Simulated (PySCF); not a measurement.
A molecule has these computed properties:

highest occupied level (PBE/def2-TZVPD, PySCF; gas phase, geometry B3LYP-D3(BJ)/def2-TZVP): -14.23 eV
orbital gap (PBE/def2-TZVPD, PySCF; gas phase, geometry B3LYP-D3(BJ)/def2-TZVP): 3.51 eV
mean static polarisability (PBE0/def2-TZVPD, PySCF; gas phase, geometry B3LYP-D3(BJ)/def2-TZVP): 29.4 bohr³
mean static polarisability (r2SCAN/def2-TZVPD, PySCF; gas phase, geometry TPSSh-D3(BJ)/def2-TZVP): 30.6 bohr³
orbital gap (r2SCAN/def2-TZVPD, PySCF; gas phase, geometry TPSSh-D3(BJ)/def2-TZVP): 4.17 eV
highest occupied level (r2SCAN/def2-TZVPD, PySCF; gas phase, geometry TPSSh-D3(BJ)/def2-TZVP): -14.51 eV
mean static polarisability (PBE/def2-TZVPD, PySCF; gas phase, geometry B3LYP-D3(BJ)/def2-TZVP): 31.2 bohr³
highest occupied level (PBE0/def2-TZVPD, PySCF; gas phase, geometry B3LYP-D3(BJ)/def2-TZVP): -15.54 eV
orbital gap (PBE0/def2-TZVPD, PySCF; gas phase, geometry B3LYP-D3(BJ)/def2-TZVP): 6.01 eV

Which substance is it?
(A) CH3Cl+ (SMILES CCl, charge +1, multiplicity 2)
(B) F2OV+ (SMILES [O]=[V+]([F])[F])
(C) AuCl (SMILES [Cl][Au])
(D) CAuO+ (SMILES [O+]#[C-]->[Au+])

D, CAuO+ (SMILES [O+]#[C-]->[Au+]). The others differ: F2OV+ (SMILES [O]=[V+]([F])[F]) has highest occupied level -16.84 eV (r2SCAN/def2-TZVPD, PySCF; gas phase, geometry B3LYP-D3(BJ)/def2-SVP) and mean static polarisability 26.5 bohr³ (r2SCAN/def2-TZVPD, PySCF; gas phase, geometry B3LYP-D3(BJ)/def2-SVP); AuCl (SMILES [Cl][Au]) has highest occupied level -6.80 eV (PBE/def2-TZVPD, PySCF; gas phase, geometry B3LYP-D3(BJ)/def2-TZVPD) and highest occupied level -7.02 eV (r2SCAN/def2-TZVPD, PySCF; gas phase, geometry B3LYP-D3(BJ)/def2-TZVPD); CH3Cl+ (SMILES CCl, charge +1, multiplicity 2) has mean static polarisability 25.8 bohr³ (PBE/def2-TZVPD, PySCF; gas phase, geometry PBE-D3(BJ)/def2-TZVP) and mean static polarisability 25.5 bohr³ (r2SCAN/def2-TZVPD, PySCF; gas phase, geometry PBE-D3(BJ)/def2-TZVP).
